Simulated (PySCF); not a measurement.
Job for PySCF: R-HF/STO-3G on BF, a point of a bond scan (R = 1.012 Å).

```python
from pyscf import gto, scf, dft, mp
from pyscf.data.elements import chemcore

mol = gto.M(
    atom='''
    B    -0.00000000   -0.00000000   -0.81318356
    F     0.00000000    0.00000000    0.19877820
    ''',
    basis='sto-3g',
    charge=0, spin=0, verbose=3, max_memory=1800)
mf = scf.RHF(mol)
mf.conv_tol = 1e-8
mf.max_cycle = 100
mf.kernel()
if not mf.converged:
    mf = mf.newton().run(mf.mo_coeff, mf.mo_occ)
```

Output:

```
converged SCF energy = -122.239447948601
```

Self-consistency was reached.

Cost: very roughly 0.08 core-seconds.
